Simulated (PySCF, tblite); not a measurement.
# C₅H₈O: tautomers, part 4 of 4

tblite 0.8.0 and PySCF 2.14.0. Atoms count from 0. Earlier steps stand in the parts before.

### Step 33. Single point (C₅H₈O): PBE0-D3(BJ)/6-31G

Geometry: PBE0-D3(BJ)/def2-SVP.

The job: settings as JSON, then the geometry in Å.

```
{"job": {"kind": "sp", "xc": "PBE0", "basis": "6-31G", "d3": "d3bj", "grid": 2}, "charge": 0, "multiplicity": 1}
O      0.979693     2.184791    -0.893447
C      0.520096     1.158508    -0.468900
C      1.307683    -0.096940    -0.114832
C      0.252018    -1.186390     0.049175
C     -0.974094    -0.429782     0.579625
C     -0.954247     0.885134    -0.194914
H      2.095232    -0.291186    -0.856434
H      1.815815     0.110729     0.844297
H      0.566913    -2.008901     0.707050
H      0.017040    -1.629404    -0.933411
H     -0.848075    -0.231190     1.657331
H     -1.910169    -0.994281     0.463182
H     -1.443267     0.777452    -1.179699
H     -1.426934     1.745113     0.300490
```

The program printed:

```text
coarse grid: 11480 points
cycle   1  E = -270.1022545703  dE =  8.956e-01  |g| = 7.848e-01  |ddm| = 3.430e+00
cycle   2  E = -269.7096752042  dE =  3.926e-01  |g| = 1.610e+00  |ddm| = 3.070e+00
cycle   3  E = -270.2335193326  dE = -5.238e-01  |g| = 1.661e-01  |ddm| = 2.333e+00
cycle   4  E = -270.2403383121  dE = -6.819e-03  |g| = 4.711e-02  |ddm| = 2.323e-01
cycle   5  E = -270.2408495644  dE = -5.113e-04  |g| = 8.721e-03  |ddm| = 6.009e-02
cycle   6  E = -270.2408665164  dE = -1.695e-05  |g| = 2.793e-03  |ddm| = 9.484e-03
cycle   7  E = -270.2408682108  dE = -1.694e-06  |g| = 4.433e-04  |ddm| = 5.365e-03
final grid: 110224 points
cycle   8  E = -270.1892237459  dE = -4.735e-06  |g| = 1.033e-02  |ddm| = 2.047e-02
cycle   9  E = -270.1891614190  dE =  6.233e-05  |g| = 2.032e-02  |ddm| = 3.083e-02
cycle  10  E = -270.1892464911  dE = -8.507e-05  |g| = 1.771e-03  |ddm| = 2.181e-02
cycle  11  E = -270.1892472104  dE = -7.193e-07  |g| = 8.822e-05  |ddm| = 1.692e-03
cycle  12  E = -270.1892472123  dE = -1.873e-09  |g| = 4.157e-05  |ddm| = 2.220e-04
converged SCF energy = -270.1892472123
```

Wall time 3.5 s (1 thread of Arm Neoverse N1, shared host).

### Step 34. Single point (C₅H₈O, OC1=CCCC1): PBE0-D3(BJ)/6-31G

Geometry: PBE0-D3(BJ)/def2-SVP.

The job: settings as JSON, then the geometry in Å.

```
{"job": {"kind": "sp", "xc": "PBE0", "basis": "6-31G", "d3": "d3bj", "grid": 2}, "charge": 0, "multiplicity": 1}
O      2.405907     0.417712     0.299134
C      1.075366     0.303344     0.114152
C      0.240786     1.302027    -0.207341
C     -1.181686     0.819345    -0.225892
C     -1.027627    -0.713029    -0.265194
C      0.350620    -0.994580     0.345406
H      2.782188    -0.459233     0.419476
H      0.550523     2.336400    -0.362153
H     -1.725788     1.145970     0.681816
H     -1.764487     1.197428    -1.082216
H     -1.843232    -1.247218     0.243772
H     -1.024673    -1.044631    -1.315420
H      0.296641    -1.206813     1.430546
H      0.860416    -1.857210    -0.120066
```

The program printed:

```text
coarse grid: 11480 points
cycle   1  E = -270.1361713898  dE =  9.300e-01  |g| = 5.861e-01  |ddm| = 3.464e+00
cycle   2  E = -270.0994477649  dE =  3.672e-02  |g| = 7.433e-01  |ddm| = 1.370e+00
cycle   3  E = -270.2135315871  dE = -1.141e-01  |g| = 6.380e-02  |ddm| = 7.353e-01
cycle   4  E = -270.2143943992  dE = -8.628e-04  |g| = 2.509e-02  |ddm| = 9.946e-02
cycle   5  E = -270.2145601283  dE = -1.657e-04  |g| = 3.615e-03  |ddm| = 3.526e-02
cycle   6  E = -270.2145626709  dE = -2.543e-06  |g| = 2.205e-03  |ddm| = 6.663e-03
final grid: 110224 points
cycle   7  E = -270.1621606207  dE = -1.611e-05  |g| = 7.214e-03  |ddm| = 2.072e-02
cycle   8  E = -270.1621520607  dE =  8.560e-06  |g| = 9.419e-03  |ddm| = 1.790e-02
cycle   9  E = -270.1621741480  dE = -2.209e-05  |g| = 8.770e-04  |ddm| = 1.051e-02
cycle  10  E = -270.1621743244  dE = -1.764e-07  |g| = 1.172e-04  |ddm| = 9.457e-04
cycle  11  E = -270.1621743258  dE = -1.375e-09  |g| = 1.039e-04  |ddm| = 2.516e-04
cycle  12  E = -270.1621743284  dE = -2.580e-09  |g| = 1.201e-05  |ddm| = 1.124e-04
converged SCF energy = -270.1621743284
```

Wall time 3.8 s (1 thread of Arm Neoverse N1, shared host).

### Step 35. Tautomers: PBE0-D3(BJ)/6-31G

This step combines the energies above: geometries from PBE0-D3(BJ)/def2-SVP, zero-point and thermal terms from PBE0-D3(BJ)/def2-SVP.

The job: settings as JSON, then the geometry in Å.

```
{"job": {"kind": "ta", "tautomers": ["OC1=CCCC1"], "geom": {"xc": "PBE0", "basis": "def2-SVP", "d3": "d3bj", "grid": 1}, "hess": 1, "level": {"xc": "PBE0", "basis": "6-31G", "d3": "d3bj"}}, "charge": 0, "multiplicity": 1}
O      0.979693     2.184791    -0.893447
C      0.520096     1.158508    -0.468900
C      1.307683    -0.096940    -0.114832
C      0.252018    -1.186390     0.049175
C     -0.974094    -0.429782     0.579625
C     -0.954247     0.885134    -0.194914
H      2.095232    -0.291186    -0.856434
H      1.815815     0.110729     0.844297
H      0.566913    -2.008901     0.707050
H      0.017040    -1.629404    -0.933411
H     -0.848075    -0.231190     1.657331
H     -1.910169    -0.994281     0.463182
H     -1.443267     0.777452    -1.179699
H     -1.426934     1.745113     0.300490
```

Output (the driver's rows laid out field by field):

```text
tautomers, PBE0-D3(BJ)/6-31G // PBE0-D3(BJ)/def2-SVP

row 1
  formula                 C5H8O
  charge                  0
  multiplicity            1
  smiles                  O=C1CCCC1
  kept                    yes
  pieces                  1
  point_group             C1
  electronic              0.0
  enthalpy                0.0
  free_energy             0.0
  share_gas               1.0

row 2
  formula                 C5H8O
  charge                  0
  multiplicity            1
  smiles                  OC1=CCCC1
  kept                    yes
  pieces                  1
  point_group             C1
  electronic              71.08
  enthalpy                72.58
  free_energy             72.07
  share_gas               2.365e-13
```

Wall time 7.5 s (1 thread of Arm Neoverse N1, shared host).

Energies above the first form (kJ/mol, gas phase, 298 K for the thermal columns):

| no. | tautomer | electronic | enthalpy | free energy |
| --- | --- | --- | --- | --- |
| form 0 | O=C1CCCC1 | 0.0 | 0.0 | 0.0 |
| form 1 | OC1=CCCC1 | 71.1 | 72.6 | 72.1 |

Shares at 298 K in the gas phase: 0: 100 %, 1: 0 %.

### Step 36. Outcome

What follows sums up all 4 parts.

| quantity | value |
| --- | --- |
| strongest single infrared mode (GFN2-xTB) | 1802 cm⁻¹, 380 km/mol |
| zero-point energy (GFN2-xTB) | 74.9 kcal/mol |
| rotational constants (main isotopes) | 6.67, 3.37, 2.42 GHz |
| ΔH above the first form, form 0 (PBE0-D3(BJ)/def2-TZVP) | 0.0 kJ/mol |
| ΔH above the first form, form 1 (PBE0-D3(BJ)/def2-TZVP) | 59.2 kJ/mol |
| ΔH above the first form, form 0 (M06/def2-TZVP) | 0.0 kJ/mol |
| ΔH above the first form, form 1 (M06/def2-TZVP) | 65.8 kJ/mol |
| ΔH above the first form, form 0 (PBE0-D3(BJ)/def2-SVPD) | 0.0 kJ/mol |
| ΔH above the first form, form 1 (PBE0-D3(BJ)/def2-SVPD) | 57.9 kJ/mol |
| ΔH above the first form, form 0 (PBE0-D3(BJ)/6-31G*) | 0.0 kJ/mol |
| ΔH above the first form, form 1 (PBE0-D3(BJ)/6-31G*) | 78.5 kJ/mol |
| ΔH above the first form, form 0 (LDA/def2-TZVP) | 0.0 kJ/mol |
| ΔH above the first form, form 1 (LDA/def2-TZVP) | 47.4 kJ/mol |
| ΔH above the first form, form 0 (HSE06/def2-TZVP) | 0.0 kJ/mol |
| ΔH above the first form, form 1 (HSE06/def2-TZVP) | 59.1 kJ/mol |
| ΔH above the first form, form 0 (PBE0-D3(BJ)/def2-SVP) | 0.0 kJ/mol |
| ΔH above the first form, form 1 (PBE0-D3(BJ)/def2-SVP) | 61.1 kJ/mol |
| ΔH above the first form, form 0 (PBE0-D3(BJ)/6-31G) | 0.0 kJ/mol |
| ΔH above the first form, form 1 (PBE0-D3(BJ)/6-31G) | 72.6 kJ/mol |

In words: No mode is imaginary among the 36: a minimum at this level. The strongest single mode, at 1802 cm⁻¹, moves mainly C1 and O0. GFN2-xTB is a fitted tight-binding method: band positions and strengths are rough. Its intensities can rank the bands wrongly. Over 5 steps the energy fell by 0.028 eV; of the close pairs, C2–H7 changed most, 1.093 to 1.105 Å (PBE0/def2-SVP). At PBE0-D3(BJ)/def2-TZVP the ΔH above the first form runs from 0.0 kJ/mol (form 0) to 59.2 kJ/mol (form 1). At M06/def2-TZVP the ΔH above the first form runs from 0.0 kJ/mol (form 0) to 65.8 kJ/mol (form 1). At PBE0-D3(BJ)/def2-SVPD the ΔH above the first form runs from 0.0 kJ/mol (form 0) to 57.9 kJ/mol (form 1). At PBE0-D3(BJ)/6-31G* the ΔH above the first form runs from 0.0 kJ/mol (form 0) to 78.5 kJ/mol (form 1). At LDA/def2-TZVP the ΔH above the first form runs from 0.0 kJ/mol (form 0) to 47.4 kJ/mol (form 1). At HSE06/def2-TZVP the ΔH above the first form runs from 0.0 kJ/mol (form 0) to 59.1 kJ/mol (form 1). At PBE0-D3(BJ)/def2-SVP the ΔH above the first form runs from 0.0 kJ/mol (form 0) to 61.1 kJ/mol (form 1). At PBE0-D3(BJ)/6-31G the ΔH above the first form runs from 0.0 kJ/mol (form 0) to 72.6 kJ/mol (form 1).
